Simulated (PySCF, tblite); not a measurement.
# C2H6O2S: deprotonation

What do calculations give for the deprotonation of C2H6O2S (`CS(C)(=O)=O`)?

Programs: tblite 0.8.0 and PySCF 2.14.0, with routines of our own; each step states its level. All values are computed. Atoms count from 0.

## 1. The starting structure

11 atoms, charge 0, multiplicity 1; geometry from: start built from the parent or by distance geometry.

## 2. Geometry optimisation with GFN2-xTB

The job: settings as JSON, then the geometry in Å.

```
{"job": {"kind": "relax", "xc": "GFN2-xTB", "basis": "xTB"}, "charge": 0, "multiplicity": 1}
C      1.365400     0.527000     0.022100
S      0.041900    -0.555700    -0.554200
C     -1.366200    -0.065400     0.410900
O      0.359700    -1.980900    -0.264300
O     -0.175000    -0.388400    -2.000500
H      0.916700     1.552100    -0.103900
H      2.295800     0.388600    -0.519700
H      1.446800     0.392100     1.136900
H     -2.080500    -0.902900     0.502200
H     -1.812000     0.831700    -0.086000
H     -0.981700     0.207300     1.404700
```

The run is started by

```bash
$ OMP_NUM_THREADS=1 python redox_run.py task.json out
```

This one command runs all jobs of the session in turn.

The program printed:

```text
step      E/eV     max force
  0    -508.11662    4.533
  1    -508.37048    1.697
  2    -508.41858    0.571
  3    -508.44546    0.581
  4    -508.46017    0.455
  5    -508.46650    0.200
  6    -508.46919    0.146
  7    -508.47159    0.194
  8    -508.47477    0.163
  9    -508.47653    0.112
 10    -508.47763    0.110
 11    -508.47878    0.108
 12    -508.48064    0.152
 13    -508.48287    0.158
 14    -508.48460    0.122
 15    -508.48563    0.085
 16    -508.48649    0.107
 17    -508.48744    0.113
 18    -508.48825    0.082
 19    -508.48867    0.052
 20    -508.48888    0.051
 21    -508.48912    0.060
 22    -508.48951    0.068
 23    -508.48997    0.066
 24    -508.49029    0.043
 25    -508.49046    0.030
 26    -508.49059    0.041
 27    -508.49078    0.051
 28    -508.49098    0.047
 29    -508.49114    0.037
 30    -508.49126    0.037
 31    -508.49139    0.035
 32    -508.49158    0.055
 33    -508.49180    0.056
 34    -508.49201    0.039
 35    -508.49222    0.044
 36    -508.49253    0.057
 37    -508.49303    0.083
 38    -508.49371    0.107
 39    -508.49446    0.088
 40    -508.49521    0.065
 41    -508.49589    0.066
 42    -508.49661    0.080
 43    -508.49719    0.079
 44    -508.49746    0.071
 45    -508.49784    0.043
 46    -508.49802    0.037
 47    -508.49829    0.038
 48    -508.49854    0.041
 49    -508.49878    0.040
 50    -508.49889    0.027
 51    -508.49893    0.013
 52    -508.49895    0.014
 53    -508.49898    0.014
 54    -508.49899    0.012
 55    -508.49901    0.010
 56    -508.49902    0.010
```

Step by step: (not every step is listed)

```
step  energy from step 0 (eV)  largest force (eV/Å)
   0                   0.0000                4.5335
   1                  -0.2539                1.6971
   2                  -0.3020                0.5714
   3                  -0.3288                0.5814
   4                  -0.3435                0.4546
   5                  -0.3499                0.2000
   6                  -0.3526                0.1465
   7                  -0.3550                0.1945
   8                  -0.3581                0.1629
  12                  -0.3640                0.1517
  16                  -0.3699                0.1066
  20                  -0.3723                0.0514
  24                  -0.3737                0.0435
  28                  -0.3744                0.0472
  32                  -0.3750                0.0548
  36                  -0.3759                0.0575
  40                  -0.3786                0.0650
  44                  -0.3808                0.0709
  48                  -0.3819                0.0408
  51                  -0.3823                0.0134
  52                  -0.3823                0.0138
  53                  -0.3824                0.0143
  54                  -0.3824                0.0124
  55                  -0.3824                0.0100
  56                  -0.3824                0.0097
```

Distances of close pairs at the start and the end, largest changes first:

```
  bond  before (Å)  after (Å)  change (Å)
 S1–O3       1.489      1.436      -0.053
 C0–H5       1.126      1.082      -0.044
 C0–H7       1.126      1.082      -0.044
 S1–C2       1.776      1.815      +0.039
 S1–O4       1.472      1.436      -0.036
 C2–H9       1.118      1.082      -0.036
 C2–H8       1.105      1.083      -0.022
C2–H10       1.100      1.082      -0.018
```

The next job starts from the end point, and lists it.

## 3. Infrared spectrum with GFN2-xTB

The job: settings as JSON, then the geometry in Å.

```
{"job": {"kind": "ir", "xc": "GFN2-xTB", "basis": "xTB"}, "charge": 0, "multiplicity": 1}
C      1.341664     0.581035    -0.004916
S      0.068195    -0.608861    -0.511606
C     -1.394877    -0.072696     0.418804
O      0.452385    -1.914113    -0.053177
O     -0.191914    -0.433952    -1.912627
H      0.968371     1.580061    -0.187309
H      2.222865     0.394657    -0.606337
H      1.558638     0.419375     1.042558
H     -2.194208    -0.771298     0.204818
H     -1.666030     0.919844     0.084369
H     -1.154240    -0.088710     1.473496
```

The program printed:

```text
mode    cm-1     km/mol
  1     108.5      0.01
  2     145.3      0.53
  3     238.6      0.56
  4     269.3      0.00
  5     309.2      4.44
  6     401.1     80.20
  7     460.7     69.36
  8     648.3     36.61
  9     714.7     78.06
 10     815.6    209.36
 11     837.2      0.01
 12     874.2     18.34
 13     889.2     33.70
 14    1123.9    316.99
 15    1265.1     49.29
 16    1268.1    531.56
 17    1273.4     33.47
 18    1416.4      8.52
 19    1425.4      3.52
 20    1433.5      0.05
 21    1441.5     23.49
 22    3066.3      1.04
 23    3068.1      0.74
 24    3081.5      0.05
 25    3085.7      3.24
 26    3090.7      0.02
 27    3093.2     11.97
ZPE 214.399  H(298)-E 234.534  G(298)-E 135.701 kJ/mol  S 331.49 J/(mol K)
```

Which atoms move in the most intense modes:

```
cm⁻¹  km/mol                               atoms
 401    80.2  O4 22 %, O3 22 %, S1 18 %, C2 10 %
 461    69.4           O3 34 %, O4 34 %, S1 13 %
 648    36.6           C0 27 %, C2 27 %, S1 18 %
 715    78.1           S1 22 %, C2 21 %, C0 21 %
 816   209.4           S1 25 %, H8 22 %, H6 22 %
1124   317.0           O3 35 %, O4 35 %, S1 26 %
1265    49.3  H6 14 %, H7 14 %, H5 13 %, H8 13 %
1268   531.6           S1 45 %, O4 27 %, O3 27 %
```

## 4. Geometry optimisation at PBE0-D3(BJ)/ma-def2-SVP

The job, as its differences from that of step 3:

```diff
@@ -1,2 +1,2 @@
-{"job": {"kind": "ir", "xc": "GFN2-xTB", "basis": "xTB"}, "charge": 0, "multiplicity": 1}
+{"job": {"xc": "PBE0", "basis": "ma-def2-SVP", "d3": "d3bj", "grid": 1, "kind": "geom"}, "charge": 0, "multiplicity": 1}
 C      1.341664     0.581035    -0.004916
```

The program printed:

```text
step   0  E = -627.72835832  max force = 0.035874
step   1  E = -627.73251561  max force = 0.004773
step   2  E = -627.73263368  max force = 0.001060
step   3  E = -627.73266082  max force = 0.001011
step   4  E = -627.73267642  max force = 0.000718
step   5  E = -627.73268249  max force = 0.000169
optimisation converged
```

Wall time 23 s (1 thread of Arm Neoverse V2, shared host).

Relaxation path:

```
step  energy from step 0 (eV)  largest force component (eV/Å)
   0                   0.0000                          1.8447
   1                  -0.1131                          0.2454
   2                  -0.1163                          0.0545
   3                  -0.1171                          0.0520
   4                  -0.1175                          0.0369
   5                  -0.1177                          0.0087
```

Close pairs (by a distance rule), those that changed most:

```
  bond  before (Å)  after (Å)  change (Å)
 C0–S1       1.815      1.784      -0.031
 S1–C2       1.815      1.784      -0.031
 S1–O4       1.436      1.465      +0.030
 S1–O3       1.436      1.465      +0.029
 C0–H7       1.082      1.098      +0.016
C2–H10       1.082      1.098      +0.016
 C2–H9       1.082      1.097      +0.016
 C0–H5       1.082      1.097      +0.016
```

The end geometry stands in the next job.

```
                         at the end point                value
  point group (found at 0.08 Å tolerance)                  C2v
rotational constants (GHz, main isotopes)  4.520, 4.183, 4.113
                        dipole moment (D)                 5.04
```

## 5. Harmonic vibrations (C₂H₆O₂S): PBE0-D3(BJ)/ma-def2-SVP

The job: settings as JSON, then the geometry in Å.

```
{"job": {"xc": "PBE0", "basis": "ma-def2-SVP", "d3": "d3bj", "grid": 2, "kind": "hessian"}, "charge": 0, "multiplicity": 1}
C      1.291906     0.645048     0.067591
S      0.113246    -0.557165    -0.522545
C     -1.386578    -0.169266     0.362320
O      0.562691    -1.880045    -0.081760
O     -0.121413    -0.297324    -1.945333
H      0.944074     1.654477    -0.186487
H      2.228367     0.422715    -0.461621
H      1.430557     0.520874     1.149217
H     -2.124613    -0.909420     0.024865
H     -1.717551     0.843334     0.098631
H     -1.212184    -0.274986     1.440756
```

The program printed:

```text
coarse grid: 9688 points
cycle   1  E = -627.4295822255  dE =  1.089e+00  |g| = 1.060e+00  |ddm| = 3.592e+00
cycle   2  E = -626.7881772780  dE =  6.414e-01  |g| = 2.107e+00  |ddm| = 3.983e+00
cycle   3  E = -627.6476595632  dE = -8.595e-01  |g| = 1.494e-01  |ddm| = 2.973e+00
cycle   4  E = -627.6524366080  dE = -4.777e-03  |g| = 6.300e-02  |ddm| = 2.228e-01
cycle   5  E = -627.6534334610  dE = -9.969e-04  |g| = 5.469e-03  |ddm| = 6.694e-02
cycle   6  E = -627.6534403873  dE = -6.926e-06  |g| = 1.870e-03  |ddm| = 1.072e-02
final grid: 88816 points
cycle   7  E = -627.7326115879  dE = -1.084e-05  |g| = 1.106e-02  |ddm| = 4.192e-02
cycle   8  E = -627.7325779962  dE =  3.359e-05  |g| = 1.676e-02  |ddm| = 2.898e-02
cycle   9  E = -627.7326380807  dE = -6.008e-05  |g| = 2.554e-03  |ddm| = 1.900e-02
cycle  10  E = -627.7326393757  dE = -1.295e-06  |g| = 1.519e-04  |ddm| = 2.813e-03
cycle  11  E = -627.7326393780  dE = -2.309e-09  |g| = 1.358e-04  |ddm| = 3.299e-04
cycle  12  E = -627.7326393815  dE = -3.486e-09  |g| = 3.112e-05  |ddm| = 1.524e-04
cycle  13  E = -627.7326393817  dE = -2.043e-10  |g| = 5.665e-06  |ddm| = 4.285e-05
cycle  14  E = -627.7326393817  dE = -6.253e-12  |g| = 1.371e-06  |ddm| = 1.013e-05
converged SCF energy = -627.7326393817

mode    cm-1
  1     190.0
  2     221.7
  3     271.0
  4     295.0
  5     357.0
  6     452.7
  7     476.8
  8     690.1
  9     749.8
 10     921.3
 11     936.8
 12     981.0
 13    1000.6
 14    1150.6
 15    1310.4
 16    1328.2
 17    1329.3
 18    1417.1
 19    1421.3
 20    1432.1
 21    1433.8
 22    3079.9
 23    3082.0
 24    3211.6
 25    3212.5
 26    3216.4
 27    3219.8
ZPE 223.635  H(298)-E 242.233  G(298)-E 148.571 kJ/mol  S 314.14 J/(mol K)
```

Run time: 3.2 min. Hardware: 1 thread of Arm Neoverse V2, shared host; peak memory 1.7 GiB.

Zero-point energy 223.63 kJ/mol (xTB gave 214.40).

## 6. Single point (C2H6O2S): wB97X-D3(BJ)/ma-def2-TZVP

Geometry: PBE0-D3(BJ)/ma-def2-SVP.

The job, as its differences from that of step 5:

```diff
@@ -1,2 +1,2 @@
-{"job": {"xc": "PBE0", "basis": "ma-def2-SVP", "d3": "d3bj", "grid": 2, "kind": "hessian"}, "charge": 0, "multiplicity": 1}
+{"job": {"kind": "sp", "xc": "wB97X", "basis": "ma-def2-TZVP", "d3": "d3bj", "grid": 2}, "charge": 0, "multiplicity": 1}
 C      1.291906     0.645048     0.067591
```

The program printed:

```text
coarse grid: 9688 points
cycle   1  E = -628.3845227135  dE =  1.235e+00  |g| = 1.149e+00  |ddm| = 2.447e+00
cycle   2  E = -628.1804673165  dE =  2.041e-01  |g| = 1.644e+00  |ddm| = 1.688e+00
cycle   3  E = -628.6399282640  dE = -4.595e-01  |g| = 4.683e-02  |ddm| = 9.416e-01
cycle   4  E = -628.6404959530  dE = -5.677e-04  |g| = 2.029e-02  |ddm| = 5.813e-02
cycle   5  E = -628.6405982351  dE = -1.023e-04  |g| = 5.506e-03  |ddm| = 2.192e-02
cycle   6  E = -628.6406068285  dE = -8.593e-06  |g| = 1.247e-03  |ddm| = 6.165e-03
final grid: 88816 points
cycle   7  E = -628.6436371150  dE = -3.408e-05  |g| = 5.360e-03  |ddm| = 3.287e-02
cycle   8  E = -628.6436374113  dE = -2.964e-07  |g| = 5.263e-03  |ddm| = 5.964e-03
cycle   9  E = -628.6436421145  dE = -4.703e-06  |g| = 8.440e-04  |ddm| = 3.064e-03
cycle  10  E = -628.6436422299  dE = -1.154e-07  |g| = 1.791e-04  |ddm| = 6.056e-04
cycle  11  E = -628.6436422382  dE = -8.285e-09  |g| = 3.334e-05  |ddm| = 2.000e-04
converged SCF energy = -628.6436422382
```

Wall time 8.2 s (1 thread of Arm Neoverse V2, shared host); peak memory 0.69 GiB.

## 7. Geometry optimisation with GFN2-xTB

This step treats C₂H₅O₂S−, `C=[S@@](C)(=O)[O-]`.

The job: settings as JSON, then the geometry in Å.

```
{"job": {"kind": "relax", "xc": "GFN2-xTB", "basis": "xTB"}, "charge": -1, "multiplicity": 1}
C      1.308100     0.638900     0.062300
S      0.102500    -0.548500    -0.545600
C     -1.369100    -0.176900     0.365500
O      0.560200    -1.865400    -0.102400
O     -0.124600    -0.301200    -1.934000
H      2.217400     0.421000    -0.470400
H      1.431000     0.526700     1.138200
H     -2.113200    -0.900400     0.029900
H     -1.708500     0.836500     0.097400
H     -1.221500    -0.277700     1.446100
```

The program printed:

```text
step      E/eV     max force
  0    -498.43581    6.097
  1    -498.83477    1.669
  2    -498.90842    0.995
  3    -498.95184    0.608
  4    -498.96813    0.452
  5    -498.97422    0.215
  6    -498.97658    0.196
  7    -498.97994    0.247
  8    -498.98371    0.309
  9    -498.98820    0.252
 10    -498.99200    0.186
 11    -498.99472    0.152
 12    -498.99673    0.129
 13    -498.99890    0.152
 14    -499.00108    0.123
 15    -499.00320    0.162
 16    -499.00557    0.181
 17    -499.00859    0.168
 18    -499.01224    0.152
 19    -499.01570    0.136
 20    -499.01798    0.129
 21    -499.01934    0.143
 22    -499.02072    0.142
 23    -499.02244    0.115
 24    -499.02405    0.137
 25    -499.02515    0.126
 26    -499.02606    0.138
 27    -499.02695    0.104
 28    -499.02857    0.074
 29    -499.02936    0.080
 30    -499.03044    0.098
 31    -499.03151    0.101
 32    -499.03343    0.131
 33    -499.03560    0.161
 34    -499.03730    0.137
 35    -499.03812    0.109
 36    -499.03943    0.134
 37    -499.04074    0.175
 38    -499.04233    0.133
 39    -499.04326    0.079
 40    -499.04382    0.072
 41    -499.04413    0.044
 42    -499.04444    0.065
 43    -499.04483    0.033
 44    -499.04521    0.046
 45    -499.04541    0.053
 46    -499.04564    0.054
 47    -499.04598    0.061
 48    -499.04631    0.047
 49    -499.04655    0.036
 50    -499.04666    0.036
 51    -499.04670    0.047
 52    -499.04678    0.017
 53    -499.04682    0.015
 54    -499.04686    0.016
 55    -499.04689    0.018
 56    -499.04693    0.024
 57    -499.04698    0.029
 58    -499.04706    0.030
 59    -499.04716    0.027
 60    -499.04725    0.025
 61    -499.04731    0.024
 62    -499.04735    0.018
 63    -499.04732    0.051
 64    -499.04740    0.014
 65    -499.04742    0.011
 66    -499.04745    0.014
 67    -499.04746    0.006
```

Step by step: (not every step is listed)

```
step  energy from step 0 (eV)  largest force (eV/Å)
   0                   0.0000                6.0966
   1                  -0.3990                1.6685
   2                  -0.4726                0.9951
   3                  -0.5160                0.6076
   4                  -0.5323                0.4525
   5                  -0.5384                0.2154
   6                  -0.5408                0.1956
   7                  -0.5441                0.2465
   8                  -0.5479                0.3091
  13                  -0.5631                0.1525
  18                  -0.5764                0.1520
  23                  -0.5866                0.1153
  28                  -0.5928                0.0740
  33                  -0.5998                0.1609
  38                  -0.6065                0.1328
  43                  -0.6090                0.0334
  48                  -0.6105                0.0468
  53                  -0.6110                0.0151
  58                  -0.6112                0.0300
  62                  -0.6115                0.0177
  63                  -0.6115                0.0514
  64                  -0.6116                0.0143
  65                  -0.6116                0.0112
  66                  -0.6116                0.0139
  67                  -0.6116                0.0061
```

Distances of close pairs at the start and the end, largest changes first:

```
 bond  before (Å)  after (Å)  change (Å)
S1–C2       1.770      1.859      +0.089
C0–S1       1.798      1.716      -0.082
S1–O4       1.428      1.473      +0.045
C2–H8       1.102      1.083      -0.019
C0–H5       1.076      1.089      +0.013
C2–H9       1.095      1.083      -0.013
S1–O3       1.463      1.474      +0.011
C2–H7       1.091      1.084      -0.007
```

The end geometry stands in the next job.

## 8. Infrared spectrum with GFN2-xTB

The job: settings as JSON, then the geometry in Å.

```
{"job": {"kind": "ir", "xc": "GFN2-xTB", "basis": "xTB"}, "charge": -1, "multiplicity": 1}
C      1.271839     0.568485     0.299033
S      0.228336    -0.598232    -0.404317
C     -1.427105    -0.134562     0.303714
O      0.396012    -1.982439     0.074224
O      0.002427    -0.452870    -1.852842
H      1.774302     1.077368    -0.522560
H      2.002381     0.016866     0.889906
H     -2.169760    -0.838414    -0.053338
H     -1.653405     0.870391    -0.029048
H     -1.342834    -0.173519     1.382293
```

The program printed:

```text
mode    cm-1     km/mol
  1      61.6     15.91
  2     138.9      0.62
  3     255.4      3.51
  4     293.4      0.11
  5     317.6      7.71
  6     424.9     89.36
  7     443.5     27.78
  8     641.8    199.08
  9     698.0     90.89
 10     817.3     11.27
 11     818.1     80.43
 12     874.9    153.27
 13     988.0     10.49
 14    1048.8    442.48
 15    1130.9    551.05
 16    1231.7      9.38
 17    1438.2     12.48
 18    1460.5      0.11
 19    1462.4      0.07
 20    2933.2    157.16
 21    2958.9    183.66
 22    3041.9     20.31
 23    3062.8     45.33
 24    3069.5     56.88
ZPE 177.120  H(298)-E 197.319  G(298)-E 98.495 kJ/mol  S 331.46 J/(mol K)
```

Which atoms move in the most intense modes:

```
cm⁻¹  km/mol                               atoms
 425    89.4  O4 23 %, O3 22 %, C2 22 %, S1 16 %
 642   199.1                    C2 41 %, S1 33 %
 698    90.9                             C0 53 %
 875   153.3  H5 30 %, H6 29 %, C0 17 %, S1 15 %
1049   442.5           S1 35 %, O3 30 %, O4 28 %
1131   551.0           S1 46 %, O4 25 %, O3 23 %
2933   157.2                    H6 53 %, H5 43 %
2959   183.7                    H5 50 %, H6 40 %
```

## 9. Geometry optimisation at PBE0-D3(BJ)/ma-def2-SVP

This step treats C₂H₅O₂S−, `C=[S@@](C)(=O)[O-]`.

The job, as its differences from that of step 8:

```diff
@@ -1,2 +1,2 @@
-{"job": {"kind": "ir", "xc": "GFN2-xTB", "basis": "xTB"}, "charge": -1, "multiplicity": 1}
+{"job": {"xc": "PBE0", "basis": "ma-def2-SVP", "d3": "d3bj", "grid": 1, "kind": "geom"}, "charge": -1, "multiplicity": 1}
 C      1.271839     0.568485     0.299033
```

The program printed:

```text
step   0  E = -627.13085187  max force = 0.025673
step   1  E = -627.13341181  max force = 0.028696
step   2  E = -627.13341057  max force = 0.027290
step   3  E = -627.13555907  max force = 0.007732
step   4  E = -627.13576437  max force = 0.001382
step   5  E = -627.13581455  max force = 0.000787
step   6  E = -627.13585508  max force = 0.000600
step   7  E = -627.13586499  max force = 0.000243
optimisation converged
```

It took 29 s on 1 thread of Arm Neoverse V2, shared host.

The steps of the relaxation:

```
step  energy from step 0 (eV)  largest force component (eV/Å)
   0                   0.0000                          1.3202
   1                  -0.0697                          1.4756
   2                  -0.0696                          1.4033
   3                  -0.1281                          0.3976
   4                  -0.1337                          0.0711
   5                  -0.1350                          0.0405
   6                  -0.1361                          0.0309
   7                  -0.1364                          0.0125
```

Distances of close pairs at the start and the end, largest changes first:

```
 bond  before (Å)  after (Å)  change (Å)
C0–S1       1.716      1.669      -0.047
S1–C2       1.859      1.817      -0.042
S1–O4       1.473      1.496      +0.022
S1–O3       1.474      1.496      +0.022
C2–H7       1.084      1.100      +0.017
C2–H8       1.083      1.098      +0.016
C2–H9       1.083      1.098      +0.016
C0–H5       1.089      1.092      +0.003
```

The end geometry stands in the next job.

```
                         at the end point                value
  point group (found at 0.08 Å tolerance)                   Cs
rotational constants (GHz, main isotopes)  4.765, 4.357, 4.157
```

[end of part 1 of 2]
